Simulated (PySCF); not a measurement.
PySCF input (PW6B95/def2-TZVPD):

```python
from pyscf import gto, scf, dft

mol = gto.M(
    atom='''
    C    -0.00000000   -0.00000000   -0.63123354
    N     0.00000000    0.00000000    0.54105732
    ''',
    basis='def2-tzvpd',
    charge=1,
    spin=0,
    verbose=4,
)

mf = dft.RKS(mol, xc='pw6b95').density_fit(auxbasis='def2-universal-jkfit')
mf.grids.level = 3
mf.conv_tol = 1e-9
mf.max_cycle = 100
mf.max_memory = 1500
mf.kernel()
if not mf.converged:
    mf = mf.newton()
    mf.kernel(mf.make_rdm1())
mf.analyze()
```

End of the output:

```
Extra cycle  E= -92.3055627413167  delta_E= 7.44e-11  |g|= 1.98e-05  |ddm|= 1.28e-05
converged SCF energy = -92.3055627413167
**** SCF Summaries ****
Total Energy =                         -92.305562741316720
Nuclear Repulsion Energy =              18.958983318047878
One-electron Energy =                 -156.746314019255124
Two-electron Energy =                   45.481767959890533
Two-electron Coulomb Energy =           57.345557826912909
DFT Exchange-Correlation Energy =      -11.863789867022376
HOMO-LUMO gap [eV] =                     3.000707595265288
**** MO energy ****
MO #1   energy= -14.982950117922   occ= 2
MO #2   energy= -10.8841135277919  occ= 2
MO #3   energy= -1.37956098554926  occ= 2
MO #4   energy= -0.871343744040395 occ= 2
MO #5   energy= -0.790149558531206 occ= 2
MO #6   energy= -0.790149558531166 occ= 2
MO #7   energy= -0.679875587442012 occ= 0
MO #8   energy= -0.370017379343611 occ= 0
MO #9   energy= -0.370017379343542 occ= 0
MO #10  energy= -0.158116645617991 occ= 0
MO #11  energy= -0.113679297427012 occ= 0
MO #12  energy= -0.0619991373049094 occ= 0
MO #13  energy= -0.0619991373049035 occ= 0
MO #14  energy= -0.0393869004022138 occ= 0
MO #15  energy= -0.0243593411336542 occ= 0
MO #16  energy= -0.0243593349740121 occ= 0
MO #17  energy= 0.0182678507122774 occ= 0
MO #18  energy= 0.0182678507123131 occ= 0
MO #19  energy= 0.0893270952327185 occ= 0
MO #20  energy= 0.126402294470921  occ= 0
MO #21  energy= 0.158377074074316  occ= 0
MO #22  energy= 0.169875957410484  occ= 0
MO #23  energy= 0.16987595741054   occ= 0
MO #24  energy= 0.173878211490667  occ= 0
MO #25  energy= 0.173878252714977  occ= 0
MO #26  energy= 0.333145289039436  occ= 0
MO #27  energy= 0.403146741047798  occ= 0
MO #28  energy= 0.418676003599909  occ= 0
MO #29  energy= 0.418676003599952  occ= 0
MO #30  energy= 0.51140195179762   occ= 0
MO #31  energy= 0.51140204247863   occ= 0
MO #32  energy= 0.548852603645436  occ= 0
MO #33  energy= 0.61902065427429   occ= 0
MO #34  energy= 0.619020654274332  occ= 0
MO #35  energy= 0.883238950762884  occ= 0
MO #36  energy= 1.03082143699746   occ= 0
MO #37  energy= 1.03082156299468   occ= 0
MO #38  energy= 1.11550939625486   occ= 0
MO #39  energy= 1.12512775612154   occ= 0
MO #40  energy= 1.12512775612159   occ= 0
MO #41  energy= 1.22277050931477   occ= 0
MO #42  energy= 1.2227705093148    occ= 0
MO #43  energy= 1.25559043794465   occ= 0
MO #44  energy= 1.58210380705323   occ= 0
MO #45  energy= 2.00646703491573   occ= 0
MO #46  energy= 2.00646703491576   occ= 0
MO #47  energy= 2.0225345030889    occ= 0
MO #48  energy= 2.25705238867447   occ= 0
MO #49  energy= 2.25705238867448   occ= 0
MO #50  energy= 2.35842860993309   occ= 0
MO #51  energy= 2.35842914028676   occ= 0
MO #52  energy= 2.58125988740103   occ= 0
MO #53  energy= 2.58125988740109   occ= 0
MO #54  energy= 2.58509038062194   occ= 0
MO #55  energy= 2.63616999629097   occ= 0
MO #56  energy= 2.63617011208837   occ= 0
MO #57  energy= 2.94898177070918   occ= 0
MO #58  energy= 2.94898177070924   occ= 0
MO #59  energy= 3.13487995527311   occ= 0
MO #60  energy= 3.53635107983898   occ= 0
MO #61  energy= 3.54383453247736   occ= 0
MO #62  energy= 3.54383453247739   occ= 0
MO #63  energy= 4.03177861642104   occ= 0
MO #64  energy= 4.03177989436684   occ= 0
MO #65  energy= 4.25318815176297   occ= 0
MO #66  energy= 4.25319030116845   occ= 0
MO #67  energy= 4.39414624261053   occ= 0
MO #68  energy= 4.39414624261058   occ= 0
MO #69  energy= 4.91874721570342   occ= 0
MO #70  energy= 4.96563860267765   occ= 0
MO #71  energy= 4.96563860267769   occ= 0
MO #72  energy= 5.23636534257808   occ= 0
MO #73  energy= 21.5834771313669   occ= 0
MO #74  energy= 31.6346665872541   occ= 0
 ** Mulliken pop on meta-lowdin orthogonal AOs  **
 ** Mulliken pop  **
pop of  0 C 1s            1.99994
pop of  0 C 2s            1.09037
pop of  0 C 3s            0.01093
pop of  0 C 4s            0.00050
pop of  0 C 5s            0.00017
pop of  0 C 6s            0.00002
pop of  0 C 2px           0.84561
pop of  0 C 2py           0.84561
pop of  0 C 2pz           0.48549
pop of  0 C 3px           0.01192
pop of  0 C 3py           0.01192
pop of  0 C 3pz           0.00753
pop of  0 C 4px           0.00006
pop of  0 C 4py           0.00006
pop of  0 C 4pz           0.00131
pop of  0 C 3dxy          0.00000
pop of  0 C 3dyz          0.00295
pop of  0 C 3dz^2         0.00466
pop of  0 C 3dxz          0.00295
pop of  0 C 3dx2-y2       0.00000
pop of  0 C 4dxy          0.00000
pop of  0 C 4dyz          0.00034
pop of  0 C 4dz^2         0.00005
pop of  0 C 4dxz          0.00034
pop of  0 C 4dx2-y2       0.00000
pop of  0 C 5dxy          0.00000
pop of  0 C 5dyz          0.00023
pop of  0 C 5dz^2         0.00018
pop of  0 C 5dxz          0.00023
pop of  0 C 5dx2-y2       0.00000
pop of  0 C 4f-3          0.00000
pop of  0 C 4f-2          0.00000
pop of  0 C 4f-1          0.00058
pop of  0 C 4f+0          0.00109
pop of  0 C 4f+1          0.00058
pop of  0 C 4f+2          0.00000
pop of  0 C 4f+3          0.00000
pop of  1 N 1s            1.99994
pop of  1 N 2s            1.46723
pop of  1 N 3s            0.00927
pop of  1 N 4s            0.00009
pop of  1 N 5s            0.00006
pop of  1 N 6s            0.00005
pop of  1 N 2px           1.12628
pop of  1 N 2py           1.12628
pop of  1 N 2pz           0.90687
pop of  1 N 3px           0.00609
pop of  1 N 3py           0.00609
pop of  1 N 3pz           0.00294
pop of  1 N 4px           0.00040
pop of  1 N 4py           0.00040
pop of  1 N 4pz           0.00001
pop of  1 N 3dxy          0.00000
pop of  1 N 3dyz          0.00391
pop of  1 N 3dz^2         0.00926
pop of  1 N 3dxz          0.00391
pop of  1 N 3dx2-y2       0.00000
pop of  1 N 4dxy          0.00000
pop of  1 N 4dyz          0.00006
pop of  1 N 4dz^2         0.00082
pop of  1 N 4dxz          0.00006
pop of  1 N 4dx2-y2       0.00000
pop of  1 N 5dxy          0.00000
pop of  1 N 5dyz          0.00092
pop of  1 N 5dz^2         0.00008
pop of  1 N 5dxz          0.00092
pop of  1 N 5dx2-y2       0.00000
pop of  1 N 4f-3          0.00000
pop of  1 N 4f-2          0.00000
pop of  1 N 4f-1          0.00064
pop of  1 N 4f+0          0.00116
pop of  1 N 4f+1          0.00064
pop of  1 N 4f+2          0.00000
pop of  1 N 4f+3          0.00000
 ** Mulliken atomic charges  **
charge of    0C =      0.67440
charge of    1N =      0.32560

WARN: System has nonzero charge 1; the dipole moment is origin-dependent.
Location of origin: [0. 0. 0.]

Dipole moment(X, Y, Z, Debye):  0.00000,  0.00000, -2.00568
```
